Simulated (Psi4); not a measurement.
# C2H2O (ethenone): B2PLYP/aug-cc-pVDZ (density fitting for correlation)

Aim: the vertical electron affinity of C2H2O (ethenone) at B2PLYP/aug-cc-pVDZ (density fitting for correlation), from 2 runs. 

The results are computed with Psi4 1.11.

2 further runs of the same task are left out: 2 set aside as unsound or not needed.

### 1 Starting point

C2H2O has 5 atoms, charge 0, and is taken as a singlet. As SMILES, `C=C=O`. Geometry: relaxed at PBE0-D4/def2-TZVP.

Bond lengths: C1–C2 1.307 Å, C2–O3 1.156 Å, C1–H4 1.080 Å, C1–H5 1.080 Å. Angles: C1–C2–O3 180.0°, C2–C1–H4 119.5°, C2–C1–H5 119.5°, H4–C1–H5 121.1°.

### 2 A single-point energy at B2PLYP/aug-cc-pVDZ (density fitting for correlation)

Input file input.in:

```
memory 1.6 GB

molecule m {
  0 1
  C     -0.361800     0.279000    -0.270700
  C      0.535300    -0.429800     0.362500
  O      1.329000    -1.057000     0.922700
  H     -1.204100    -0.217300    -0.729100
  H     -0.248500     1.351400    -0.326800
  symmetry c1
  no_reorient
  no_com
}

set globals {
  basis aug-cc-pVDZ
  reference rks
  puream true
  e_convergence 1e-09
  d_convergence 1e-08
  scf_type pk
  dft_radial_points 99
  dft_spherical_points 590
  num_frozen_docc 3
}

energy_value, wavefunction = energy('b2plyp', return_wfn=True)
print_variables()
```

The run is started by

```console
$ psi4 -i input.in -o input.out -n 1
```

input.out:

```text
[...]
  Running in c1 symmetry.
[...]
  Nuclear repulsion =   58.789494011643441
[...]
  Multiplicity = 1
[...]
  Nalpha       = 11
  Nbeta        = 11
[...]
    Number of basis functions: 87
[...]
   @RKS iter   1:  -152.18395415414082   -5.58209e-01   6.35385e-03 DIIS/ADIIS
[...]
   @RKS iter  11:  -152.32831744358134   -3.49587e-12   3.02854e-09 DIIS
[...]
    Orbital Energies [Eh]
    ---------------------
    Doubly Occupied:
       1A    -19.815946     2A    -10.770294     3A    -10.638511
       4A     -1.280989     5A     -0.901134     6A     -0.637948
       7A     -0.576146     8A     -0.564989     9A     -0.539648
      10A     -0.477013    11A     -0.300654
[...]
  @RKS Final Energy:  -152.32831744358134
   => Energetics <=
    Nuclear Repulsion Energy =             58.7894940116434412
    One-Electron Energy =                -322.2993157586333837
    Two-Electron Energy =                 120.8093851841674535
    DFT Exchange-Correlation Energy =      -9.6278808807588714
    Empirical Dispersion Energy =           0.0000000000000000
    VV10 Nonlocal Energy =                  0.0000000000000000
    Total Energy =                       -152.3283174435813407
[...]
 Multipole Moments:
 ------------------------------------------------------------------------------------
     Multipole            Electronic (a.u.)      Nuclear  (a.u.)        Total (a.u.)
 ------------------------------------------------------------------------------------
 L = 1.  Multiply by 2.5417464519 to convert [e a0] to [Debye]
 Dipole X            :        -19.7484476           19.3137569           -0.4346907
 Dipole Y            :         15.8897132          -15.5462099            0.3435032
 Dipole Z            :        -13.3014891           12.9947017           -0.3067874
 Magnitude           :                                                    0.6333001
[...]
```

Run time: 8.1 s. Hardware: 1 thread of Intel Xeon 6975P-C (Granite Rapids), shared host; peak memory 1 GiB.

### 3 The doublet anion at the same level

Input file c2h2o.py:

```python
import psi4

psi4.set_memory('1600 MB')
psi4.set_num_threads(1)
psi4.set_output_file('run.log', False)

molecule = psi4.geometry("""
-1 2
C     -0.361800     0.279000    -0.270700
C      0.535300    -0.429800     0.362500
O      1.329000    -1.057000     0.922700
H     -1.204100    -0.217300    -0.729100
H     -0.248500     1.351400    -0.326800
units angstrom
symmetry c1
no_reorient
no_com
""")

psi4.set_options({
    'basis': 'aug-cc-pVDZ',
    'reference': 'uks',
    'puream': True,
    'e_convergence': 1e-09,
    'd_convergence': 1e-08,
    'scf_type': 'pk',
    'dft_radial_points': 99,
    'dft_spherical_points': 590,
    'num_frozen_docc': 3,
    'maxiter': 200,
})

energy_value, wavefunction = psi4.energy('b2plyp', molecule=molecule, return_wfn=True)
print(f'total energy {energy_value:.8f} hartree = {energy_value * 27.211386:.5f} eV')
for k, v in sorted(psi4.core.scalar_variables().items()):
    print(f'{k:45s} {v:18.10f}')
```

The run is started by

```console
$ python c2h2o.py
```

run.log:

```text
[...]
  Running in c1 symmetry.
[...]
  Nuclear repulsion =   58.789494011643441
[...]
  Multiplicity = 2
[...]
  Nalpha       = 12
  Nbeta        = 11
[...]
    Number of basis functions: 87
[...]
   @UKS iter   1:  -151.99440433085800   -3.68659e-01   8.07554e-03 ADIIS/DIIS
[...]
   @UKS iter  26:  -152.28825559951815    5.16707e-11   3.66247e-09 DIIS
[...]
   @S^2 Observed:                7.503262856E-01
[...]
    Orbital Energies [Eh]
    ---------------------
    Alpha Occupied:
       1A    -19.682085     2A    -10.629952     3A    -10.500927
       4A     -1.149106     5A     -0.763999     6A     -0.507279
       7A     -0.440192     8A     -0.432809     9A     -0.408862
      10A     -0.343815    11A     -0.166032    12A      0.061079
    Alpha Virtual:
      13A      0.097283    14A      0.142532    15A      0.146775
      16A      0.189332    17A      0.192577    18A      0.204307
      19A      0.204662    20A      0.226451    21A      0.253450
      22A      0.267110    23A      0.292486    24A      0.314556
      25A      0.336981    26A      0.346355    27A      0.353755
[...]
  @UKS Final Energy:  -152.28825559951815
   => Energetics <=
    Nuclear Repulsion Energy =             58.7894940116434412
    One-Electron Energy =                -325.2192196809501183
    Two-Electron Energy =                 123.8162504461640765
    DFT Exchange-Correlation Energy =      -9.6747803763755673
    Empirical Dispersion Energy =           0.0000000000000000
    VV10 Nonlocal Energy =                  0.0000000000000000
    Total Energy =                       -152.2882555995181519
[...]
 Multipole Moments:
 ------------------------------------------------------------------------------------
     Multipole            Electronic (a.u.)      Nuclear  (a.u.)        Total (a.u.)
 ------------------------------------------------------------------------------------
 L = 1.  Multiply by 2.5417464519 to convert [e a0] to [Debye]
 Dipole X            :        -18.1550661           19.3137569            1.1586908
 Dipole Y            :         14.6419020          -15.5462099           -0.9043079
 Dipole Z            :        -12.1478122           12.9947017            0.8468895
 Magnitude           :                                                    1.6963369
[...]
```

Standard output:

```text
total energy -152.44353093 hartree = -4148.19976 eV
B2PLYP DOUBLE-HYBRID CORRECTION ENERGY             -0.1552753352
B2PLYP TOTAL ENERGY                              -152.4435309347
CURRENT ENERGY                                   -152.4435309347
CURRENT REFERENCE ENERGY                         -152.2882555995
DD SOLVATION ENERGY                                 0.0000000000
DFT FUNCTIONAL TOTAL ENERGY                      -152.2882555995
DFT TOTAL ENERGY                                 -152.4435309347
DFT VV10 ENERGY                                     0.0000000000
DFT XC ENERGY                                      -9.6747803764
DOUBLE-HYBRID CORRECTION ENERGY                    -0.1552753352
GRID ELECTRONS ALPHA                               12.0004344797
GRID ELECTRONS BETA                                11.0000001401
GRID ELECTRONS TOTAL                               23.0004346198
NUCLEAR REPULSION ENERGY                           58.7894940116
ONE-ELECTRON ENERGY                              -325.2192196810
PCM POLARIZATION ENERGY                             0.0000000000
PE ENERGY                                           0.0000000000
SCF ITERATION ENERGY                             -152.2882555995
SCF ITERATIONS                                     26.0000000000
SCF TOTAL ENERGY                                 -152.2882555995
TWO-ELECTRON ENERGY                               123.8162504462
XC GRID RADIAL POINTS                              99.0000000000
XC GRID SPHERICAL POINTS                          590.0000000000
XC GRID TOTAL POINTS                           283117.0000000000
```

Run time: 23 s. Hardware: 1 thread of Intel Xeon 6975P-C (Granite Rapids), shared host; peak memory 1 GiB.

### 4 Summary of results

Level: B2PLYP/aug-cc-pVDZ (density fitting for correlation), 3 core orbitals frozen.

```
                                                               quantity          value
                                            singlet C2H2O: total energy  -152.48105 Eh
                       singlet C2H2O: HOMO energy (SCF part's orbitals)       -8.18 eV
                       singlet C2H2O: LUMO energy (SCF part's orbitals)        0.27 eV
                     singlet C2H2O: HOMO–LUMO gap (SCF part's orbitals)        8.45 eV
                                            doublet anion: total energy  -152.44353 Eh
doublet anion: HOMO energy (SCF part's orbitals) (highest over α and β)        1.66 eV
 doublet anion: LUMO energy (SCF part's orbitals) (lowest over α and β)        2.65 eV
                                                    doublet anion: ⟨S²⟩          0.750
                      vertical electron affinity (to the doublet anion)      -1.021 eV
```

**Reading.** The anion lies 1.02 eV (24 kcal/mol) above the neutral: the electron isn't bound at this level, and such a value depends on the basis. The HOMO (doublet anion) lies at positive energy, 1.66 eV; only total energies tell whether the electron is bound.
